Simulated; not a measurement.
**Molecular dynamics of BH8NSi**

input.yaml

```yaml
crystal:
  periodic: [false, false, false]
  atoms:
    - { symbol: B, position_ang: [-0.034127, -0.243852, 0.265014] }
    - { symbol: H, position_ang: [-1.127311, 0.149897, 1.003728] }
    - { symbol: H, position_ang: [0.847969, 0.478329, 0.646106] }
    - { symbol: H, position_ang: [-0.402559, -0.198672, -0.876402] }
    - { symbol: "N", position_ang: [0.036001, -1.723972, 0.883964] }
    - { symbol: H, position_ang: [-0.369156, -2.420541, 0.2847] }
    - { symbol: Si, position_ang: [1.363732, -2.251273, 1.915166] }
    - { symbol: H, position_ang: [1.102173, -3.654321, 2.330274] }
    - { symbol: H, position_ang: [2.67317, -2.188859, 1.214125] }
    - { symbol: H, position_ang: [1.408638, -1.367447, 3.10552] }
    - { symbol: H, position_ang: [-0.873032, -0.794293, 1.234804] }
basis:
  gaussian: { orbitals: cc-pVDZ }
hamiltonian:
  xc: hf
md:
  timestep: 0.5
  n_steps: 200
  ensemble: nve
  temperature: 100.0
  initial_velocities: maxwell_boltzmann
  seed: 2521
```

Launched with:

```bash
$ dft run input.yaml --threads 1 --pin off --max-ram 2048MiB --backend cpu --events-out ev --progress --plain --runs-dir out
```

It starts at the highest image of a converged band. Of that band: The profile has 2 maxima (images 1, 6) with wells between them (image 3): this band takes more than one step, which may be the mechanism or a detour left from its start path. Neighbouring images differ by up to 2.0 eV, so the band resolves the path poorly. A vibrational analysis at the climbing image gives one clearly imaginary mode, 1825i cm⁻¹: a first-order saddle point.

Output, in part (one step line in 3, the closing report, with atoms numbered from 0):

```
md step     0: t =     0.00 fs  T =   100.0 K  F+E_penalty+E_count = -10140.44491568 eV  E_kin = 0.116334 eV  conserved = -10140.32858168 eV  (33 SCF iters)
md step     3: t =     1.50 fs  T =    82.7 K  F+E_penalty+E_count = -10140.42449729 eV  E_kin = 0.096156 eV  conserved = -10140.32834114 eV  (25 SCF iters)
md step     6: t =     3.00 fs  T =    54.0 K  F+E_penalty+E_count = -10140.39087455 eV  E_kin = 0.062850 eV  conserved = -10140.32802433 eV  (25 SCF iters)
md step     9: t =     4.50 fs  T =    49.3 K  F+E_penalty+E_count = -10140.38529562 eV  E_kin = 0.057344 eV  conserved = -10140.32795155 eV  (25 SCF iters)
md step    12: t =     6.00 fs  T =    79.1 K  F+E_penalty+E_count = -10140.41996139 eV  E_kin = 0.091975 eV  conserved = -10140.32798620 eV  (26 SCF iters)
md step    15: t =     7.50 fs  T =   144.2 K  F+E_penalty+E_count = -10140.49540383 eV  E_kin = 0.167703 eV  conserved = -10140.32770056 eV  (31 SCF iters)
md step    18: t =     9.00 fs  T =   284.0 K  F+E_penalty+E_count = -10140.65749261 eV  E_kin = 0.330386 eV  conserved = -10140.32710660 eV  (31 SCF iters)
md step    21: t =    10.50 fs  T =   555.7 K  F+E_penalty+E_count = -10140.97574214 eV  E_kin = 0.646485 eV  conserved = -10140.32925706 eV  (30 SCF iters)
md step    24: t =    12.00 fs  T =   803.1 K  F+E_penalty+E_count = -10141.26382923 eV  E_kin = 0.934293 eV  conserved = -10140.32953616 eV  (30 SCF iters)
md step    27: t =    13.50 fs  T =  1125.4 K  F+E_penalty+E_count = -10141.63920487 eV  E_kin = 1.309173 eV  conserved = -10140.33003208 eV  (30 SCF iters)
md step    30: t =    15.00 fs  T =  1387.5 K  F+E_penalty+E_count = -10141.94873571 eV  E_kin = 1.614161 eV  conserved = -10140.33457508 eV  (30 SCF iters)
md step    33: t =    16.50 fs  T =  1221.1 K  F+E_penalty+E_count = -10141.75013444 eV  E_kin = 1.420524 eV  conserved = -10140.32961041 eV  (30 SCF iters)
md step    36: t =    18.00 fs  T =  1078.1 K  F+E_penalty+E_count = -10141.58252554 eV  E_kin = 1.254184 eV  conserved = -10140.32834108 eV  (30 SCF iters)
md step    39: t =    19.50 fs  T =  1128.8 K  F+E_penalty+E_count = -10141.64314219 eV  E_kin = 1.313189 eV  conserved = -10140.32995285 eV  (30 SCF iters)
md step    42: t =    21.00 fs  T =  1153.1 K  F+E_penalty+E_count = -10141.67606078 eV  E_kin = 1.341445 eV  conserved = -10140.33461583 eV  (30 SCF iters)
md step    45: t =    22.50 fs  T =   820.8 K  F+E_penalty+E_count = -10141.28067590 eV  E_kin = 0.954861 eV  conserved = -10140.32581485 eV  (33 SCF iters)
md step    48: t =    24.00 fs  T =   851.4 K  F+E_penalty+E_count = -10141.32130513 eV  E_kin = 0.990444 eV  conserved = -10140.33086143 eV  (30 SCF iters)
md step    51: t =    25.50 fs  T =   941.3 K  F+E_penalty+E_count = -10141.42746851 eV  E_kin = 1.095049 eV  conserved = -10140.33241974 eV  (30 SCF iters)
md step    54: t =    27.00 fs  T =   781.7 K  F+E_penalty+E_count = -10141.23705972 eV  E_kin = 0.909408 eV  conserved = -10140.32765181 eV  (30 SCF iters)
md step    57: t =    28.50 fs  T =   834.7 K  F+E_penalty+E_count = -10141.29883918 eV  E_kin = 0.971065 eV  conserved = -10140.32777418 eV  (30 SCF iters)
md step    60: t =    30.00 fs  T =  1076.2 K  F+E_penalty+E_count = -10141.58526334 eV  E_kin = 1.251999 eV  conserved = -10140.33326469 eV  (30 SCF iters)
md step    63: t =    31.50 fs  T =   987.2 K  F+E_penalty+E_count = -10141.47884799 eV  E_kin = 1.148465 eV  conserved = -10140.33038279 eV  (30 SCF iters)
md step    66: t =    33.00 fs  T =   845.2 K  F+E_penalty+E_count = -10141.31182636 eV  E_kin = 0.983273 eV  conserved = -10140.32855374 eV  (30 SCF iters)
md step    69: t =    34.50 fs  T =   799.1 K  F+E_penalty+E_count = -10141.26153412 eV  E_kin = 0.929675 eV  conserved = -10140.33185890 eV  (29 SCF iters)
md step    72: t =    36.00 fs  T =   569.8 K  F+E_penalty+E_count = -10140.99068771 eV  E_kin = 0.662899 eV  conserved = -10140.32778905 eV  (30 SCF iters)
md step    75: t =    37.50 fs  T =   521.1 K  F+E_penalty+E_count = -10140.93405322 eV  E_kin = 0.606160 eV  conserved = -10140.32789273 eV  (31 SCF iters)
md step    78: t =    39.00 fs  T =   644.5 K  F+E_penalty+E_count = -10141.08211782 eV  E_kin = 0.749727 eV  conserved = -10140.33239042 eV  (30 SCF iters)
md step    81: t =    40.50 fs  T =   557.2 K  F+E_penalty+E_count = -10140.97661935 eV  E_kin = 0.648208 eV  conserved = -10140.32841138 eV  (31 SCF iters)
md step    84: t =    42.00 fs  T =   719.8 K  F+E_penalty+E_count = -10141.16717563 eV  E_kin = 0.837402 eV  conserved = -10140.32977379 eV  (31 SCF iters)
md step    87: t =    43.50 fs  T =   980.0 K  F+E_penalty+E_count = -10141.47483971 eV  E_kin = 1.140106 eV  conserved = -10140.33473359 eV  (30 SCF iters)
md step    90: t =    45.00 fs  T =   790.2 K  F+E_penalty+E_count = -10141.24751464 eV  E_kin = 0.919229 eV  conserved = -10140.32828521 eV  (30 SCF iters)
md step    93: t =    46.50 fs  T =   734.3 K  F+E_penalty+E_count = -10141.18156061 eV  E_kin = 0.854254 eV  conserved = -10140.32730645 eV  (31 SCF iters)
md step    96: t =    48.00 fs  T =   922.9 K  F+E_penalty+E_count = -10141.40661653 eV  E_kin = 1.073679 eV  conserved = -10140.33293746 eV  (29 SCF iters)
md step    99: t =    49.50 fs  T =   828.3 K  F+E_penalty+E_count = -10141.29463298 eV  E_kin = 0.963555 eV  conserved = -10140.33107764 eV  (31 SCF iters)
md step   102: t =    51.00 fs  T =   698.5 K  F+E_penalty+E_count = -10141.14152577 eV  E_kin = 0.812557 eV  conserved = -10140.32896850 eV  (31 SCF iters)
md step   105: t =    52.50 fs  T =   710.5 K  F+E_penalty+E_count = -10141.15804557 eV  E_kin = 0.826574 eV  conserved = -10140.33147175 eV  (30 SCF iters)
md step   108: t =    54.00 fs  T =   588.8 K  F+E_penalty+E_count = -10141.01276888 eV  E_kin = 0.685010 eV  conserved = -10140.32775840 eV  (31 SCF iters)
md step   111: t =    55.50 fs  T =   663.5 K  F+E_penalty+E_count = -10141.10041689 eV  E_kin = 0.771877 eV  conserved = -10140.32853950 eV  (34 SCF iters)
md step   114: t =    57.00 fs  T =   850.6 K  F+E_penalty+E_count = -10141.32262369 eV  E_kin = 0.989574 eV  conserved = -10140.33304923 eV  (31 SCF iters)
md step   117: t =    58.50 fs  T =   737.1 K  F+E_penalty+E_count = -10141.18791092 eV  E_kin = 0.857554 eV  conserved = -10140.33035712 eV  (30 SCF iters)
md step   120: t =    60.00 fs  T =   674.1 K  F+E_penalty+E_count = -10141.11213254 eV  E_kin = 0.784264 eV  conserved = -10140.32786856 eV  (31 SCF iters)
md step   123: t =    61.50 fs  T =   854.2 K  F+E_penalty+E_count = -10141.32646661 eV  E_kin = 0.993701 eV  conserved = -10140.33276596 eV  (30 SCF iters)
md step   126: t =    63.00 fs  T =   785.8 K  F+E_penalty+E_count = -10141.24402913 eV  E_kin = 0.914206 eV  conserved = -10140.32982317 eV  (31 SCF iters)
md step   129: t =    64.50 fs  T =   706.5 K  F+E_penalty+E_count = -10141.14987424 eV  E_kin = 0.821894 eV  conserved = -10140.32797979 eV  (31 SCF iters)
md step   132: t =    66.00 fs  T =   793.0 K  F+E_penalty+E_count = -10141.25432804 eV  E_kin = 0.922517 eV  conserved = -10140.33181084 eV  (31 SCF iters)
md step   135: t =    67.50 fs  T =   694.2 K  F+E_penalty+E_count = -10141.13925395 eV  E_kin = 0.807637 eV  conserved = -10140.33161706 eV  (30 SCF iters)
md step   138: t =    69.00 fs  T =   530.9 K  F+E_penalty+E_count = -10140.94579402 eV  E_kin = 0.617591 eV  conserved = -10140.32820349 eV  (29 SCF iters)
md step   141: t =    70.50 fs  T =   550.4 K  F+E_penalty+E_count = -10140.97194892 eV  E_kin = 0.640300 eV  conserved = -10140.33164883 eV  (31 SCF iters)
md step   144: t =    72.00 fs  T =   446.2 K  F+E_penalty+E_count = -10140.84773908 eV  E_kin = 0.519059 eV  conserved = -10140.32868044 eV  (31 SCF iters)
md step   147: t =    73.50 fs  T =   459.6 K  F+E_penalty+E_count = -10140.86260172 eV  E_kin = 0.534634 eV  conserved = -10140.32796788 eV  (32 SCF iters)
md step   150: t =    75.00 fs  T =   640.7 K  F+E_penalty+E_count = -10141.07726677 eV  E_kin = 0.745297 eV  conserved = -10140.33197010 eV  (31 SCF iters)
md step   153: t =    76.50 fs  T =   635.4 K  F+E_penalty+E_count = -10141.06989724 eV  E_kin = 0.739182 eV  conserved = -10140.33071524 eV  (31 SCF iters)
md step   156: t =    78.00 fs  T =   600.8 K  F+E_penalty+E_count = -10141.02827428 eV  E_kin = 0.698898 eV  conserved = -10140.32937663 eV  (33 SCF iters)
md step   159: t =    79.50 fs  T =   658.6 K  F+E_penalty+E_count = -10141.09726214 eV  E_kin = 0.766137 eV  conserved = -10140.33112508 eV  (31 SCF iters)
md step   162: t =    81.00 fs  T =   610.0 K  F+E_penalty+E_count = -10141.03850710 eV  E_kin = 0.709687 eV  conserved = -10140.32882010 eV  (31 SCF iters)
md step   165: t =    82.50 fs  T =   657.0 K  F+E_penalty+E_count = -10141.09232346 eV  E_kin = 0.764350 eV  conserved = -10140.32797337 eV  (30 SCF iters)
md step   168: t =    84.00 fs  T =   861.9 K  F+E_penalty+E_count = -10141.33401251 eV  E_kin = 1.002719 eV  conserved = -10140.33129373 eV  (30 SCF iters)
md step   171: t =    85.50 fs  T =   905.4 K  F+E_penalty+E_count = -10141.38487743 eV  E_kin = 1.053320 eV  conserved = -10140.33155787 eV  (30 SCF iters)
md step   174: t =    87.00 fs  T =   810.5 K  F+E_penalty+E_count = -10141.27210066 eV  E_kin = 0.942845 eV  conserved = -10140.32925570 eV  (31 SCF iters)
md step   177: t =    88.50 fs  T =   745.1 K  F+E_penalty+E_count = -10141.19809255 eV  E_kin = 0.866749 eV  conserved = -10140.33134361 eV  (31 SCF iters)
md step   180: t =    90.00 fs  T =   544.3 K  F+E_penalty+E_count = -10140.96189175 eV  E_kin = 0.633158 eV  conserved = -10140.32873352 eV  (31 SCF iters)
md step   183: t =    91.50 fs  T =   442.6 K  F+E_penalty+E_count = -10140.84236684 eV  E_kin = 0.514896 eV  conserved = -10140.32747063 eV  (32 SCF iters)
md step   186: t =    93.00 fs  T =   558.8 K  F+E_penalty+E_count = -10140.98023883 eV  E_kin = 0.650049 eV  conserved = -10140.33018975 eV  (31 SCF iters)
md step   189: t =    94.50 fs  T =   636.3 K  F+E_penalty+E_count = -10141.07085647 eV  E_kin = 0.740242 eV  conserved = -10140.33061447 eV  (32 SCF iters)
md step   192: t =    96.00 fs  T =   616.0 K  F+E_penalty+E_count = -10141.04661980 eV  E_kin = 0.716643 eV  conserved = -10140.32997701 eV  (31 SCF iters)
md step   195: t =    97.50 fs  T =   568.4 K  F+E_penalty+E_count = -10140.99145961 eV  E_kin = 0.661203 eV  conserved = -10140.33025654 eV  (31 SCF iters)
md step   198: t =    99.00 fs  T =   480.1 K  F+E_penalty+E_count = -10140.88715088 eV  E_kin = 0.558467 eV  conserved = -10140.32868372 eV  (30 SCF iters)
md step   200: t =   100.00 fs  T =   475.3 K  F+E_penalty+E_count = -10140.88088319 eV  E_kin = 0.552969 eV  conserved = -10140.32791392 eV  (34 SCF iters)
Total energy: -10140.88088319 eV, -372.6704987213 hartree
Atom 0 at     0.000710     0.583834    -0.083604 Å, force     1.957615    -0.135434    -0.102779 eV/Å
Atom 1 at    -1.019635     1.184163    -0.054642 Å, force    -0.512146    -0.104654     0.040449 eV/Å
Atom 2 at     0.699618     0.476861     0.939093 Å, force    -0.733890     0.182085    -0.894066 eV/Å
Atom 3 at     0.510867     0.235965    -1.166607 Å, force    -0.621439     0.154233     0.923748 eV/Å
Atom 4 at    -0.114177    -2.225057     1.184062 Å, force    -6.738780    -1.507875    -1.380899 eV/Å
Atom 5 at    -0.454955    -3.099965     0.726814 Å, force     1.333565     1.024865     0.153243 eV/Å
Atom 6 at     1.388476    -2.319377     1.927018 Å, force     2.064492     0.415873     0.621512 eV/Å
Atom 7 at     1.875751    -3.493606     2.727632 Å, force    -0.571061    -0.117436    -0.122246 eV/Å
Atom 8 at     2.265983    -2.256751     0.727137 Å, force     0.429553     0.010267     0.287734 eV/Å
Atom 9 at     1.513614    -1.164271     2.836270 Å, force     0.153691     0.195340     0.032689 eV/Å
Atom 10 at    -1.107530    -1.894073     1.445476 Å, force     3.238400    -0.117264     0.440615 eV/Å
Dipole moment:    -0.363436    -0.254433     0.074550 e Å
```

The run went to its last step. The conserved energy stayed within 0.69 meV per atom of its start (net change 0.061 meV per atom), so the integration is sound. The kinetic energy rose, since the run started high on the potential surface and went downhill. It ends in pieces (BH3 + H5NSi), so much of that is their flight and rotation, not heat. A run of 0.1 ps of so small a system gives no equilibrium averages. The orbitals stay closed-shell, which can raise the energy where a bond breaks towards radicals; this wasn't checked here.

Between its relaxed ends the band would form H2–H11 and break B1–H2, N5–H11. These pairs go: H2–H11 1.00 → 3.43 Å, B1–H2 1.38 → 1.18 Å, N5–H11 1.35 → 1.08 Å. In the last frame they stand as before the step (other bonds may differ from the relaxed reactants and products). Also parted: B1–N5 1.61 → 3.08 Å, B1–H11 1.40 → 3.12 Å. It ends as BH3 + H5NSi. Pairs count as bonded within 1.25 times the sum of covalent radii (0.12 Å more for H–H).

Last frame:

```xyz
11
Properties=species:S:1:pos:R:3
B 0.001 0.584 -0.084
H -1.020 1.184 -0.055
H 0.700 0.477 0.939
H 0.511 0.236 -1.167
N -0.114 -2.225 1.184
H -0.455 -3.100 0.727
Si 1.389 -2.319 1.927
H 1.876 -3.494 2.728
H 2.266 -2.257 0.727
H 1.514 -1.164 2.836
H -1.107 -1.894 1.446
```

Run time: 4.6 min on 1 thread of Arm Neoverse V1 (shared host), peak memory 0.14 GiB.
